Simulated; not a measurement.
Reaction (substitution at a C–C bond): `CCC(C)CC(C)C` + `COCCO` → `COCCOC` + `CCCCC(C)C`

Gas-phase electronic energies from the program, PBE0-D4/def2-TZVP geometries. CCSD(T)/CBS is the MP2 limit (def2-TZVPP, def2-QZVPP) plus CCSD(T) − MP2 in def2-TZVPP, frozen cores. Functionals use def2-TZVPP. B3LYP here is the variant with VWN-RPA as its local correlation; programs differ in this. Each species was taken in one conformer, which may not be the lowest.

```tsv
level	ΔE (kJ/mol)	difference from CCSD(T)/CBS
r2SCAN-D4	49.3	-6.3
B3LYP-D4	43.7	-11.9
ωB97M-V	51.6	-4.0
r2SCAN	47.6	-8.0
MP2/def2-TZVPP	59.9	4.3
SCS-MP2/def2-TZVPP	52.4	-3.2
CCSD(T)/def2-TZVPP	53.5	-2.1
SCS-MP2/def2-QZVPP	53.7	-1.9
MP2/CBS(def2)	62.0	6.4
CCSD/CBS(def2)	53.6	-2.0
CCSD(T)/CBS	55.6	0
```

Largest T1 diagnostic among the species: 0.010.

In def2-TZVPP, CCSD(T) changes the Hartree–Fock value by +20.7 kJ/mol (the triples alone add +2.0 kJ/mol) and MP2 changes it by +27.1 kJ/mol. From PBE to PBE0 (25 % exact exchange), in def2-TZVPP and without D4, ΔE moves by +3.5 kJ/mol.

CCSD(T)/CBS has its own doubt, a few kJ/mol and more with outer-core shells, so smaller differences from it don't rank the levels.

Wall time of a run on species here: PBE0-D4/def2-TZVP vibrational analysis, 2.2 min. It ran on one NVIDIA H100 GPU, with 2 threads of AMD EPYC 7R13. Shared host and GPU; development build.
